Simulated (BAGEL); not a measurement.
**C2H3NO− (SMILES [H]/N=C\[CH][O-]) at ROHF/6-31G(d) (density fitting with qzvpp-jkfit, spherical functions)**

Aim: the energy change on altering one bond length of C2H3NO− at ROHF/6-31G* (density fitting with qzvpp-jkfit, spherical functions), from 2 runs. 

The calculation is run with BAGEL 1.2.2.

2 further runs of the same task are left out: 2 set aside as unsound or not needed. Runs told in other sessions of the task aren't counted.

## (1) The structure to begin with

C2H3NO− has 7 atoms, charge -1, and is taken as a doublet. As SMILES, `[H]/N=C\[CH][O-]`. The coordinates come from a GFN2-xTB relaxation.

Bond lengths: N1–C2 1.324 Å, C2–C3 1.403 Å, C3–O4 1.265 Å, N1–H5 1.026 Å, C2–H6 1.095 Å, C3–H7 1.125 Å. Angles: N1–C2–C3 128.6°, C2–C3–O4 127.8°, N1–C2–H6 114.8°, C3–C2–H6 116.6°, C2–N1–H5 108.3°, C2–C3–H7 114.2°, O4–C3–H7 118.0°.

## (2) The energy at ROHF/6-31G(d) (density fitting with qzvpp-jkfit, spherical functions)

Input file input.json:

```json
{ "bagel": [

{
  "title": "molecule",
  "basis": "6-31gs.json",
  "df_basis": "qzvpp-jkfit",
  "angstrom": "true",
  "geometry": [
    { "atom": "N", "xyz": [   -0.998350,    1.211340,   -0.111310 ] },
    { "atom": "C", "xyz": [    0.080290,    0.547250,    0.272760 ] },
    { "atom": "C", "xyz": [    0.455340,   -0.768620,   -0.038270 ] },
    { "atom": "O", "xyz": [   -0.166920,   -1.602110,   -0.758710 ] },
    { "atom": "H", "xyz": [   -1.560900,    0.593870,   -0.706640 ] },
    { "atom": "H", "xyz": [    0.761830,    1.110850,    0.918180 ] },
    { "atom": "H", "xyz": [    1.428700,   -1.092590,    0.423980 ] }
  ]
},
{
  "title": "rohf",
  "charge": -1,
  "nopen": 1
},
{
  "title": "print",
  "file": "orbitals.molden",
  "orbitals": "true"
}

]}
```

The basis set 6-31G* is read from a file made from the Basis Set Exchange's data (not shown).

Launch:

```console
$ BAGEL_NUM_THREADS=1 BAGEL input.json > input.out
```

Standard output:

```text
* using 1 threads per process

  ===============================================================
  ===============================================================

  *** Geometry ***

  { "atom" : "N", "xyz" : [     -1.886608,      2.289101,     -0.210345 ] },
  { "atom" : "C", "xyz" : [      0.151726,      1.034153,      0.515442 ] },
  { "atom" : "C", "xyz" : [      0.860468,     -1.452481,     -0.072320 ] },
  { "atom" : "O", "xyz" : [     -0.315433,     -3.027549,     -1.433754 ] },
  { "atom" : "H", "xyz" : [     -2.949674,      1.122252,     -1.335356 ] },
  { "atom" : "H", "xyz" : [      1.439650,      2.099202,      1.735109 ] },
  { "atom" : "H", "xyz" : [      2.699852,     -2.064696,      0.801206 ] },

  Number of auxiliary basis functions:      358

  Since a DF basis is specified, we compute 2- and 3-index integrals:
    o Being stored without compression. Storage requirement is 0.011 GB

  Number of basis functions:       62
  Number of electrons      :       30

    * METHOD: MOLECULE                             0.18

  *** Open-shell HF ***

  === Nuclear Repulsion ===
   103.6106613114

      * DIIS with orbital gradients will be used.

  === ROHF iteration (6-31gs.json) ===
      0       -206.42812856          0.05939707           0.06
      1       -206.59160185          0.04336455           0.06
      2       -206.64946562          0.03256825           0.06
      3       -206.72163240          0.00180524           0.06
      4       -206.72194646          0.00066172           0.06
      5       -206.72202719          0.00026716           0.06
      6       -206.72205821          0.00015813           0.06
      7       -206.72207416          0.00012160           0.06
      8       -206.72208498          0.00008025           0.06
      9       -206.72209281          0.00006770           0.06
     10       -206.72209685          0.00004658           0.06
     11       -206.72210347          0.00002254           0.06
     12       -206.72211086          0.00001225           0.06
     13       -206.72211436          0.00000799           0.06
     14       -206.72211627          0.00000365           0.06
     15       -206.72211817          0.00000194           0.06
     16       -206.72211773          0.00000098           0.06
     17       -206.72211791          0.00000055           0.06
     18       -206.72211807          0.00000040           0.06
     19       -206.72211801          0.00000022           0.06
     20       -206.72211807          0.00000013           0.06
     21       -206.72211808          0.00000005           0.06
     22       -206.72211812          0.00000002           0.06
     23       -206.72211812          0.00000001           0.06
     24       -206.72211813          0.00000000           0.06
    * SCF iteration converged.

    * S^2 (ROHF) is 0.7500

    * Permanent dipole moment:
           (   -0.653145,     0.017671,    -0.390494) a.u.

    * METHOD: ROHF                                 1.72

    * METHOD: PRINT                                0.01

  ===============================================================
```

Run time: 2.1 s. Hardware: 1 thread of Arm Neoverse N1, shared host; peak memory 0.084 GiB.

## (3) The distorted shape, same level

Input file input.json:

```json
{ "bagel": [

{
  "title": "molecule",
  "basis": "6-31gs.json",
  "df_basis": "qzvpp-jkfit",
  "angstrom": true,
  "geometry": [
    { "atom": "N", "xyz": [      -0.548331,       1.705293,       0.364932 ] },
    { "atom": "C", "xyz": [       0.530309,       1.041203,       0.749002 ] },
    { "atom": "C", "xyz": [       0.905359,      -0.274667,       0.437972 ] },
    { "atom": "O", "xyz": [       0.283099,      -1.108157,      -0.282468 ] },
    { "atom": "H", "xyz": [      -1.560900,       0.593870,      -0.706640 ] },
    { "atom": "H", "xyz": [       1.211849,       1.604803,       1.394422 ] },
    { "atom": "H", "xyz": [       1.878719,      -0.598637,       0.900222 ] }
  ]
},

{
  "title": "rohf",
  "charge": -1,
  "nopen": 1
},

{
  "title": "print",
  "file": "orbitals.molden",
  "orbitals": true
}

]}
```

The basis set 6-31G* is read from a file made from the Basis Set Exchange's data (not shown).

Launch:

```console
$ BAGEL_NUM_THREADS=1 BAGEL input.json > input.out
```

Standard output:

```text
* using 1 threads per process

  ===============================================================
  ===============================================================

  *** Geometry ***

  { "atom" : "N", "xyz" : [     -1.036195,      3.222537,      0.689622 ] },
  { "atom" : "C", "xyz" : [      1.002139,      1.967589,      1.415409 ] },
  { "atom" : "C", "xyz" : [      1.710881,     -0.519045,      0.827647 ] },
  { "atom" : "O", "xyz" : [      0.534980,     -2.094113,     -0.533787 ] },
  { "atom" : "H", "xyz" : [     -2.949674,      1.122252,     -1.335356 ] },
  { "atom" : "H", "xyz" : [      2.290063,      3.032638,      2.635076 ] },
  { "atom" : "H", "xyz" : [      3.550264,     -1.131260,      1.701173 ] },

  Number of auxiliary basis functions:      358

  Since a DF basis is specified, we compute 2- and 3-index integrals:
    o Being stored without compression. Storage requirement is 0.011 GB

  Number of basis functions:       62
  Number of electrons      :       30

    * METHOD: MOLECULE                             0.19

  *** Open-shell HF ***

  === Nuclear Repulsion ===
   101.4115986018

      * DIIS with orbital gradients will be used.

  === ROHF iteration (6-31gs.json) ===
      0       -206.22412942          0.06152234           0.07
      1       -206.39035883          0.04957740           0.07
      2       -206.43629471          0.04397397           0.07
      3       -206.57334151          0.00388584           0.07
      4       -206.57472850          0.00228147           0.06
      5       -206.57548051          0.00068777           0.06
      6       -206.57568450          0.00045033           0.06
      7       -206.57578132          0.00024756           0.06
      8       -206.57582073          0.00011096           0.06
      9       -206.57583181          0.00006567           0.06
     10       -206.57583728          0.00006359           0.06
     11       -206.57583940          0.00005352           0.07
     12       -206.57583684          0.00003210           0.06
     13       -206.57584279          0.00001691           0.06
     14       -206.57584904          0.00001159           0.07
     15       -206.57585395          0.00000589           0.06
     16       -206.57585392          0.00000170           0.07
     17       -206.57585616          0.00000083           0.07
     18       -206.57585626          0.00000041           0.07
     19       -206.57585640          0.00000029           0.07
     20       -206.57585636          0.00000017           0.07
     21       -206.57585639          0.00000011           0.07
     22       -206.57585638          0.00000009           0.07
     23       -206.57585639          0.00000007           0.06
     24       -206.57585637          0.00000004           0.07
     25       -206.57585638          0.00000003           0.06
     26       -206.57585638          0.00000001           0.06
     27       -206.57585639          0.00000001           0.07
    * SCF iteration converged.

    * S^2 (ROHF) is 0.7500

    * Permanent dipole moment:
           (   -1.325091,    -0.116323,    -0.854228) a.u.

    * METHOD: ROHF                                 1.98

    * METHOD: PRINT                                0.01

  ===============================================================
```

It took 2.4 s on 1 thread of Arm Neoverse N1, shared host; peak memory 0.084 GiB.

## (4) Outcome

At ROHF/6-31G* (density fitting with qzvpp-jkfit, spherical functions):

| quantity | value |
| --- | --- |
| first shape: total energy | -206.72212 Eh |
| first shape: ⟨S²⟩ | 0.750 |
| distorted shape: total energy | -206.57586 Eh |
| distorted shape: ⟨S²⟩ | 0.750 |
| energy change with the N1–H5 bond stretched from 1.026 to 1.846 Å | 3.980 eV |

What this shows: With the N1–H5 bond stretched from 1.026 to 1.846 Å the energy rises by 3.98 eV (92 kcal/mol). The first shape isn't relaxed at this level, so the change isn't measured from a minimum.
